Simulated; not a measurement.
Breaking the P1–H2 bond in PH3 (SMILES P) (multiplicity 1 held, fragments rigid). Energies count from the point at 1.419 Å.
Geometry at that point (charge 0, multiplicity 1):
```xyz
4

P     -0.0010     0.0001     0.1282
H     -0.4809     1.0879    -0.6459
H      1.1907    -0.1237    -0.6315
H     -0.6944    -0.9657    -0.6460
```

R- and RO- levels are restricted; in cc, def2 and unpolarised 6-31G sets they are followed outwards from rest. U- levels take the lowest unrestricted solution at each point, which mixes spins at long bonds. Active spaces are followed from a long bond inwards. Curves can end on different states.

Correlated levels freeze the cores.

Codes used: unnamed code (Gaussian orbitals). Each number belongs to the level named beside it.

Energies in kcal/mol.

```
R (Å)  U-MP2/cc-pV(T+d)Z  R-CCSD(T)/cc-pV(T+d)Z  R-CCSDT/cc-pV(T+d)Z  FIC-MRCISD+Q on CASSCF(2,2)/cc-pV(T+d)Z
-----  -----------------  ---------------------  -------------------  ---------------------------------------
1.135               30.7                   31.3                 31.3                                     31.3
1.277                5.5                    5.9                  5.9                                      5.9
1.419                0.0                    0.0                  0.0                                      0.0
1.561                4.6                    4.1                  4.0                                      4.0
1.703               14.3                   12.9                 12.8                                     12.8
1.915               32.3                   29.1                 28.9                                     28.9
2.128               58.2                   44.8                 44.6                                     44.5
2.483               75.6                   65.1                 64.9                                     64.6
2.838               81.2                   76.2                 76.8                                     76.3
3.263               83.3                   80.0                 83.2                                     82.5
3.831               84.0                   77.7                 85.8                                     85.0
4.540               84.2                   74.0                 86.4                                     85.6
```

Doubts at one or more of the structures used: a spin-contaminated determinant (U-MP2/cc-pV(T+d)Z); a restricted determinant that unrestricted orbitals would lower (R-CCSD(T)/cc-pV(T+d)Z, R-CCSDT/cc-pV(T+d)Z); other coupled-cluster roots lie near (R-CCSD(T)/cc-pV(T+d)Z, R-CCSDT/cc-pV(T+d)Z); T1 above 0.05 (R-CCSD(T)/cc-pV(T+d)Z, R-CCSDT/cc-pV(T+d)Z).

The program is a quantum-chemistry and plane-wave code.
